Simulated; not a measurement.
Molecule: C$_{4}$H$_{6}$, charge 0, multiplicity 1. SMILES: C1[C@H]2C[C@@H]12
Geometry: optimised at B3LYP-D3(BJ)/def2-TZVP.

Property: atomisation energy (electronic, to ground-state atoms), in kJ/mol. Valence correlation only, unless marked. Open shells are spin-unrestricted. No spin-orbit coupling. No relativistic terms. The coupled-cluster limit lacks core correlation, which all-electron functionals hold. CBS(X,Y): correlation extrapolated as X^-3; Hartree-Fock from the larger set. The bracket is a focal-point correction in the basis named.

| level | program | atomisation energy (kJ/mol) |
|---|---|---|
| SVWN5/def2-TZVPD | unnamed code | 4743.2 |
| BLYP-D3(BJ)/def2-TZVPD | unnamed code + dftd3 | ? |
| PBE0-D3(BJ)/def2-TZVPD | unnamed code + dftd3 | 4185.0 |
| PBE0-D4/def2-TZVP | unnamed code + dftd4 | 4183.6 |
| PBE0-D4/def2-TZVPD | unnamed code + dftd4 | 4184.0 |
| BHLYP-D3(BJ)/def2-TZVPD | unnamed code + dftd3 | ? |
| LC-wPBE-D3(BJ)/def2-TZVPD | unnamed code + dftd3 | 4171.6 |
| B2GP-PLYP-D4/def2-TZVPD | unnamed code + dftd4 | ? |
| CCSD/6-31G* | unnamed code | 3748.7 |
| CCSD/cc-pVDZ | unnamed code | ? |
| RI-MP2/CBS(cc-pVTZ,cc-pVQZ)+[CCSD(T)-MP2]/cc-pVTZ | unnamed code | 4115.7 |

Q: Fill in the missing entries.

A: 
- BLYP-D3(BJ)/def2-TZVPD, atomisation energy (kJ/mol): 4094.5
- BHLYP-D3(BJ)/def2-TZVPD, atomisation energy (kJ/mol): 4006.9
- B2GP-PLYP-D4/def2-TZVPD, atomisation energy (kJ/mol): 4072.3
- CCSD/cc-pVDZ, atomisation energy (kJ/mol): 3775.4
